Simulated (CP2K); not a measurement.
# PM6 run of [SiH3]+ (SMILES [SiH3+])

Aim: the vertical ionisation energy of [SiH3]+ at PM6, from 2 runs. 

The results are computed with CP2K 2026.2.

4 further runs of the same task are left out: 3 that didn't finish, 1 set aside as unsound or not needed.

## 1. The system as given

[SiH3]+ has 4 atoms, charge +1, and is taken as a singlet. As SMILES, `[SiH3+]`. Geometry: relaxed at PBE0-D4/def2-TZVP.

Bond lengths: Si1–H2 1.472 Å, Si1–H3 1.472 Å, Si1–H4 1.472 Å. Angles: H2–Si1–H3 120.0°, H2–Si1–H4 120.0°, H3–Si1–H4 120.0°.

## 2. A single-point energy at PM6

Contents of calc.inp:

```
&GLOBAL
 PROJECT_NAME calc
 RUN_TYPE ENERGY
 PRINT_LEVEL MEDIUM
&END

&FORCE_EVAL
 METHOD Quickstep
 &DFT
  CHARGE 1
  MULTIPLICITY 1
  &QS
   METHOD PM6
   EPS_DEFAULT 1.0E-10
   &SE
    &COULOMB
     CUTOFF [angstrom] 50
     RC_RANGE [angstrom] 0
    &END
    &EXCHANGE
     CUTOFF [angstrom] 50
     RC_RANGE [angstrom] 0
    &END
   &END
  &END
  &POISSON
   PERIODIC NONE
   POISSON_SOLVER ANALYTIC
  &END
  &SCF
   SCF_GUESS ATOMIC
   EPS_SCF 1.0E-06
   MAX_SCF 100
   ADDED_MOS 8
   &DIAGONALIZATION
    ALGORITHM STANDARD
   &END
   &MIXING
    METHOD DIRECT_P_MIXING
    ALPHA 0.4
   &END
  &END
  &PRINT
   &MOMENTS
    PERIODIC F
    REFERENCE COM
    MAX_MOMENT 1
   &END
   &MO ON
    ENERGIES T
    OCCUPATION_NUMBERS T
    NDIGITS 6
    &EACH
     QS_SCF 0
    &END
    ADD_LAST NUMERIC
   &END
   &HIRSHFELD OFF
   &END
  &END
 &END
 &SUBSYS
  &CELL
   ABC [angstrom] 17.3 18.3 18.2
   PERIODIC NONE
  &END
  &COORD
   UNIT bohr
   Si     0.0000000     0.0000000     0.0000000
   H      1.2980529     1.2763210     2.1032652
   H     -0.2237436    -2.7726062    -0.0187083
   H     -1.0743093     1.4960962    -2.0845569
  &END
  &TOPOLOGY
   &CENTER_COORDINATES
   &END
  &END
 &END
&END
```

Run with:

```
$ OMP_NUM_THREADS=1 cp2k.psmp -i calc.inp -o calc.out
```

Standard output:

```text
CP2K| version string:                                       CP2K version 2026.2
[...]
 GLOBAL| Method name                                                        CP2K
[...]
 GLOBAL| Run type                                                         ENERGY
[...]
                             - Atoms:                                          4
[...]
                             - Spherical basis functions:                     12
[...]
 Number of electrons:                                                          6
[...]
     1 P_Mix/Diag. 0.40E+00    0.0     0.77385336        -2.3859274253 -2.39E+00
[...]
    12 DIIS/Diag.  0.62E-07    0.0     0.00000006        -3.8504165501 -6.01E-12
  *** SCF run converged in    12 steps ***
  Core-core repulsion energy [eV]:                             97.38648822820230
  Core Hamiltonian energy [eV]:                              -130.55882578010372
  Two-electron integral energy [eV]:                         -143.20565040053208
  Electronic energy [eV]:                                    -202.16165098036976
  Total energy [eV]:                                         -104.77516275216745
  Atomic reference energy [eV]:                               113.64744552632666
  Heat of formation [kcal/mol]:                               204.59971750202973
[...]
 SE_DIPOLE| Moment [Debye]          0.00001287      -0.00015499       0.00001997
 SE_DIPOLE| Derivative [a.u.]       0.00000000       0.00000000       0.00000000
 ENERGY| Total FORCE_EVAL ( QS ) energy [hartree]             -3.850416550091148
[...]
```

Wall time 0.26 s (1 thread of Arm Neoverse V1, shared host).

## 3. Doublet [SiH3]2+, same level

Contents of calc.inp:

```
&GLOBAL
    PROJECT_NAME calc
    RUN_TYPE ENERGY
    PRINT_LEVEL MEDIUM
&END GLOBAL

&FORCE_EVAL
    METHOD QUICKSTEP
    &DFT
        CHARGE 2
        MULTIPLICITY 2
        UKS T
        &QS
            METHOD PM6
            EPS_DEFAULT 1.0E-10
            &SE
                &COULOMB
                    CUTOFF [angstrom] 50
                    RC_RANGE [angstrom] 0
                &END COULOMB
                &EXCHANGE
                    CUTOFF [angstrom] 50
                    RC_RANGE [angstrom] 0
                &END EXCHANGE
            &END SE
        &END QS
        &POISSON
            PERIODIC NONE
            POISSON_SOLVER ANALYTIC
        &END POISSON
        ! self-consistent field
        &SCF
            SCF_GUESS ATOMIC
            EPS_SCF 1.0E-06
            MAX_SCF 100
            ADDED_MOS 8
            &DIAGONALIZATION
                ALGORITHM STANDARD
            &END DIAGONALIZATION
            &MIXING
                METHOD DIRECT_P_MIXING
                ALPHA 0.4
            &END MIXING
        &END SCF
        ! extra output
        &PRINT
            &MOMENTS
                PERIODIC F
                REFERENCE COM
                MAX_MOMENT 1
            &END MOMENTS
            &MO ON
                ENERGIES T
                OCCUPATION_NUMBERS T
                NDIGITS 6
                &EACH
                    QS_SCF 0
                &END EACH
                ADD_LAST NUMERIC
            &END MO
            &HIRSHFELD OFF
            &END HIRSHFELD
        &END PRINT
    &END DFT
    &SUBSYS
        ! box in angstrom
        &CELL
            ABC 17.3 18.3 18.2
            PERIODIC NONE
        &END CELL
        &COORD
            UNIT bohr
            Si     0.0000000     0.0000000     0.0000000
            H      1.2980529     1.2763210     2.1032652
            H     -0.2237436    -2.7726062    -0.0187083
            H     -1.0743093     1.4960962    -2.0845569
        &END COORD
        &TOPOLOGY
            &CENTER_COORDINATES
            &END CENTER_COORDINATES
        &END TOPOLOGY
    &END SUBSYS
&END FORCE_EVAL
```

Run with:

```
$ OMP_NUM_THREADS=1 cp2k.psmp -i calc.inp > calc.out 2>&1
```

Standard output:

```text
CP2K| version string:                                       CP2K version 2026.2
[...]
 GLOBAL| Method name                                                        CP2K
[...]
 GLOBAL| Run type                                                         ENERGY
[...]
                             - Atoms:                                          4
[...]
                             - Spherical basis functions:                     12
[...]
 Number of electrons:                                                          3
[...]
     1 P_Mix/Diag. 0.40E+00    0.0     0.41655085        -1.9948245905 -1.99E+00
[...]
    27 DIIS/Diag.  0.72E-07    0.0     0.00000010        -3.2265897021 -1.29E-12
  *** SCF run converged in    27 steps ***
  Core-core repulsion energy [eV]:                             97.38648822820230
  Core Hamiltonian energy [eV]:                              -108.81098560631951
  Two-electron integral energy [eV]:                         -152.75094710487767
  Electronic energy [eV]:                                    -185.18645915875834
  Total energy [eV]:                                          -87.79997093055604
  Atomic reference energy [eV]:                               113.64744552632666
  Heat of formation [kcal/mol]:                               596.05697147504543
[...]
 SE_DIPOLE| Moment [Debye]          0.18210801       2.25458909       0.01548394
 SE_DIPOLE| Derivative [a.u.]       0.00000000       0.00000000       0.00000000
 ENERGY| Total FORCE_EVAL ( QS ) energy [hartree]             -3.226589702066974
[...]
```

Run time: 0.3 s. Hardware: 1 thread of Arm Neoverse V1, shared host.

## 4. Summary of results

Level: PM6.

| quantity | value |
| --- | --- |
| singlet [SiH3]+: total energy | -3.85042 Eh |
| singlet [SiH3]+: HOMO energy | -17.31 eV |
| singlet [SiH3]+: LUMO energy | -6.32 eV |
| singlet [SiH3]+: HOMO–LUMO gap | 10.99 eV |
| singlet [SiH3]+: heat of formation | 204.6 kcal/mol |
| doublet [SiH3]2+: total energy | -3.22659 Eh |
| doublet [SiH3]2+: HOMO energy (highest over α and β) | -22.12 eV |
| doublet [SiH3]2+: LUMO energy (lowest over α and β) | -16.67 eV |
| doublet [SiH3]2+: heat of formation | 596.1 kcal/mol |
| vertical ionisation energy (to the doublet dication) | 16.975 eV |

In words: Removing an electron at fixed nuclei costs 16.98 eV (391 kcal/mol).
